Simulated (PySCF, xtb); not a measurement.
Homolysis of single bonds, series B CH3-SiH3. Gas-phase values, no solvent. Strings in code marks are SMILES. Quantity: homolytic bond dissociation enthalpy at 298 K (no spin–orbit term). Enthalpy corrections at 298 K come from GFN2-xTB frequencies (xtb). Level 1: PBE-D3(BJ)/def2-TZVP // B3LYP-D3(BJ)/def2-TZVP (PySCF). Level 2: ωB97X-D3(BJ)/def2-TZVP // B3LYP-D3(BJ)/def2-TZVP (PySCF).

| case | level 1 (kcal/mol) | level 2 (kcal/mol) |
|---|---|---|
| B–Si bond of `CB([SiH3])[SiH3]`, giving `C[B][SiH3]` and `[SiH3]` | 79.1 | 84.8 |
| Si–B bond of `[SiH3]B([SiH3])[SiH3]`, giving `[SiH3]` and `[SiH3][B][SiH3]` | 79.6 | 84.8 |
| B–Si bond of `CB(C)[SiH3]`, giving `C[B]C` and `[SiH3]` | 81.2 | withheld |
| C–B bond of `CB([SiH3])[SiH3]`, giving `[CH3]` and `[SiH3][B][SiH3]` | 95.3 | 96.9 |
| C–B bond of `CB(C)[SiH3]`, giving `C[B][SiH3]` and `[CH3]` | 97.6 | 100.0 |

Fit level 2 = a + b·x to the 4 complete rows by least squares, with x = level 1 in kcal/mol. Give a, b and the rms residual, and predict the withheld value.

Means of the 4 rows: x̄ = 87.9, ȳ = 91.625 kcal/mol. Σ(x − x̄)² = 295.18 and Σ(x − x̄)(y − ȳ) = 236.98, so b = 0.803 and a = ȳ − b·x̄ = 21.04 kcal/mol. The rms residual is 0.47 kcal/mol. At x = 81.2 the line gives 86.2 kcal/mol. The run for B–Si bond of `CB(C)[SiH3]`, giving `C[B]C` and `[SiH3]` gave 87.4 kcal/mol, so the line is off by 1.2 kcal/mol, more than twice the rms residual.

Codes: PySCF, xtb.
